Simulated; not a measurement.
Input for the program: R-CCSD(T)/aug-cc-pVDZ on CH4O (SMILES CO) with ghost functions, monomers drawn apart or pushed together.

Input:
```yaml
crystal:
  periodic: [false, false, false]
  atoms:
    - {symbol: C, position_ang: [0.35853575, 0.16298579, -0.04924378]}
    - {symbol: O, position_ang: [0.30316989, -1.01430710, 0.74658696]}
    - {symbol: H, position_ang: [0.23727688, -0.05768253, -1.11469419]}
    - {symbol: H, position_ang: [1.34422351, 0.59901340, 0.10437426]}
    - {symbol: H, position_ang: [-0.39573701, 0.89756779, 0.25229461]}
    - {symbol: H, position_ang: [-0.56022166, -1.42439580, 0.63417151]}
basis:
  gaussian:
    orbitals: aug-cc-pVDZ
    ghost_atoms:
      - {symbol: Ge, position_ang: [-0.05693294, 0.02858206, 3.40938577]}
      - {symbol: H, position_ang: [0.13795475, -1.48786957, 3.51941247]}
      - {symbol: H, position_ang: [-1.29184354, 0.34387914, 2.55034338]}
      - {symbol: H, position_ang: [1.18499295, 0.69538173, 2.80637619]}
      - {symbol: H, position_ang: [-0.29611114, 0.60468170, 4.81933925]}
magnetization: {spin_polarized: false}
correlation: {method: ccsd_t, electrons: outside_noble_gas}
scf: {lower_state_search: off}
```

Task: What total energy does the run end on?

Result: -115.4565 hartree (reference determinant -115.0619, T1 diagnostic 0.011).

Task: How many basis functions does it have, and what does it roughly cost on one machine?

Result: 154 functions; around 17 core-seconds (rough).
